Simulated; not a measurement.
Job for the program: R-PBE/def2-TZVPPD on C2H4O2 (a complex), monomers drawn apart or pushed together. Files ending in .json are basis or fitting sets from the Basis Set Exchange.

Input:
```yaml
crystal:
  periodic: [false, false, false]
  atoms:
    - {symbol: C, position_ang: [0.43440576, -0.15437601, -0.13975507]}
    - {symbol: O, position_ang: [-0.14454213, 0.89753345, -0.22196946]}
    - {symbol: H, position_ang: [-0.10029360, -1.12086560, -0.13961675]}
    - {symbol: H, position_ang: [1.53564523, -0.21590842, -0.08094594]}
    - {symbol: C, position_ang: [-0.08043421, 0.61175334, 2.59505723]}
    - {symbol: O, position_ang: [0.48622559, -0.39486525, 2.26073406]}
    - {symbol: H, position_ang: [-0.24446070, 0.85113105, 3.66138997]}
    - {symbol: H, position_ang: [-0.45856577, 1.33559302, 1.85155556]}
basis:
  gaussian:
    orbitals: def2-TZVPPD.json
hamiltonian:
  xc: {name: PBE}
scf: {lower_state_search: off}
```

The log:

```
WARN dft: RAYON_NUM_THREADS=2 ignored (pool sized by the plan → 2); use --threads N
Functional definition: PBE
these checks for a lower state are left out or cut short: stability, starts, cluster_reference, orbital_swaps, neighbouring_geometries, increment
integrals: 0.10 GiB planned
952 factors; their error is unknown
mean field: 0.94 GiB planned
mean field evaluation 1: about -6219.9385 eV, gradient 6.2e1 eV
mean field evaluation 2: about -6198.1527 eV, gradient 1.2e2 eV
mean field evaluation 4: about -6227.1846 eV, gradient 6.5e0 eV
mean field evaluation 8: about -6227.2751 eV, gradient 8.1e-2 eV
mean field evaluation 16: about -6227.2485 eV, gradient 2.3e-5 eV
mean field -6227.24848541 eV, -228.8471608581 hartree, gradient 1.2e-6 eV, S^2 0.000000; 0 other end points of the search recorded, 0 dependent functions left out
reference -6227.24853668 eV, -228.8471627423 hartree; 16, 16 occupied and 206, 206 virtual orbitals, 952 factors
Total energy: -6227.24853668 eV, -228.8471627423 hartree
Checks for a lower state left out: stability, starts, cluster_reference, orbital_swaps, neighbouring_geometries, increment
```

The run converged.

Cost: around 3 core-seconds (rough).
